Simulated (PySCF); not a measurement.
Compound: C4H5OP.
Bonds: C1–C2, C2–C3 (aromatic), C3–P4 (aromatic), P4–C5 (aromatic), C5–O6 (aromatic), C2–O6 (aromatic). Hydrogens: H7, H8, H9 on C1; H10 on C3; H11 on C5.

A GFN2-xTB structure was refined with PBE0-D3(BJ)/def2-SVP geometry optimisation, gas phase in PySCF 2.14.0. Its GFN2-xTB values:

| coordinate | GFN2-xTB |
| --- | --- |
| C1–C2 | 1.490 Å |
| C1–H7 | 1.085 Å |
| C2–C3 | 1.359 Å |
| C2–O6 | 1.340 Å |
| C3–P4 | 1.766 Å |
| C3–H10 | 1.074 Å |
| P4–C5 | 1.706 Å |
| C5–O6 | 1.339 Å |
| C5–H11 | 1.076 Å |
| C1–C2–C3 | 128.8° |
| C1–C2–O6 | 116.9° |
| C2–C3–P4 | 111.3° |
| C2–O6–C5 | 111.5° |
| C3–C2–O6 | 114.3° |
| C3–P4–C5 | 87.0° |
| P4–C5–O6 | 115.9° |

Problem. How do these coordinates change at the PBE0-D3(BJ)/def2-SVP level?

Solution. 
```tsv
coordinate	PBE0-D3(BJ)/def2-SVP (Å or °)	change
C3–H10	1.089	+0.015
C3–P4	1.781	+0.015
C5–H11	1.090	+0.014
C1–H7	1.097	+0.012
C2–O6	1.350	+0.010
C1–C2	1.485	-0.005
C5–O6	1.342	+0.003
C2–C3	1.362	+0.003
P4–C5	1.707	+0.001
C1–C2–C3	131.3	+2.5
C1–C2–O6	115.2	-1.7
C3–C2–O6	113.5	-0.8
C2–O6–C5	112.3	+0.8
P4–C5–O6	115.7	-0.2
C2–C3–P4	111.6	+0.3
C3–P4–C5	87.0	0.0
```

The energy falls by 0.033 eV over 4 energy and gradient evaluations, the largest force component goes from 0.0135 to 3.5e-04 Eh/bohr, and the atoms move by 0.027 Å rms after alignment. Among the bonds, C3–P4, C3–H10 and C5–H11 change most and about equally (+0.014 to +0.015 Å). Bonds longer at the end by more than 0.005 Å: 7 of 11; shorter: 1. Rotational constants go from 7376, 2485, 1880 to 7392, 2458, 1866 MHz.

The run used 113 basis functions and 30 SCF cycles in all. The run took 14 s of wall time on one thread of an Arm Neoverse V1, shared host, and the process peaked at 0.51 GiB of memory.

No PBE0-D3(BJ)/def2-SVP frequencies stand behind this structure, so it isn't proved a minimum.
